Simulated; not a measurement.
We consider 1T (CdI2-type) CdI2, described by r²SCAN+rVV10 (PAW).

Settings: plane-wave cutoff 560 eV, 12×12×6 k mesh (along the axes of the cell as run), Fermi–Dirac smearing 0.01 eV, scalar-relativistic PAW data made under PBE.

Properties against volume:

Shape and atoms are relaxed at each volume.

```json
[
 {"V (Å³/atom)": "34.442", "P (GPa)": "0.86", "direct gap at Γ (eV)": "3.196", "smallest gap on the k mesh (eV)": "2.733", "c (Å)": "6.736"},
 {"V (Å³/atom)": "35.159", "P (GPa)": "0.39", "direct gap at Γ (eV)": "3.189", "smallest gap on the k mesh (eV)": "2.758", "c (Å)": "6.814"},
 {"V (Å³/atom)": "35.877", "P (GPa)": "0.00", "direct gap at Γ (eV)": "3.183", "smallest gap on the k mesh (eV)": "2.783", "c (Å)": "6.891"},
 {"V (Å³/atom)": "36.594", "P (GPa)": "-0.30", "direct gap at Γ (eV)": "3.156", "smallest gap on the k mesh (eV)": "2.792", "c (Å)": "6.985"},
 {"V (Å³/atom)": "37.312", "P (GPa)": "-0.54", "direct gap at Γ (eV)": "3.129", "smallest gap on the k mesh (eV)": "2.801", "c (Å)": "7.081"}
]
```

The fundamental gap (2.78 eV at the equilibrium volume, with added k points) lies elsewhere than Γ–Γ.

Note: the bulk modulus comes from volumes at which shape and atoms were relaxed.

Spin–orbit coupling is not included; with these elements it can move the gap by several tenths of an eV or more.

The program is a first-principles code.
